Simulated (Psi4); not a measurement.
BCl₃, charge -1, doublet, at a GFN2-xTB geometry (a state made from the parent by changing its charge; the spin is typed, not shown lowest) (a gas-phase anion, which may not be bound at this level). Base run: Psi4 with PBE/STO-3G.

Geometry (Å):
```xyz
4

B      0.0041     0.0139     0.0087
Cl     1.7546    -0.2487    -0.4309
Cl    -0.6817    -0.7496     1.5164
Cl    -1.0741     0.9942    -1.0881
```
Charge -1, spin multiplicity 2.
Orbitals are unrestricted.
All else is at Psi4's defaults (density fitting).
Base energy -1389.49165 Eh.

The base run was repeated with changes; each row names its change, and settings that it needs were set with it.

```tsv
change	ΔE vs base (kcal/mol)	<S^2>	SCF cycles
base	0.000	0.754	6
charge = 0; multiplicity = 1	-58.14	0.000	6
charge = -1; multiplicity = 4	219.0	3.752	8
charge = 0; multiplicity = 3	64.6	2.003	9
charge = -1; multiplicity = 6	571.1	8.751	30
charge = -2; multiplicity = 1	312.3	0.000	6
charge = 1; multiplicity = 2	175.4	0.751	9
```

Open shells are given as the SCF converged; they aren't shown to be the lowest states, and a large step between rows can be another state.

All states are at the same geometry, so the differences are vertical. Another spin state of an ion may lie lower. Anions depend strongly on diffuse functions, and one that lies above the neutral species isn't bound at this level. A row whose <S^2> is well above S(S+1) is a mixture of spin states.
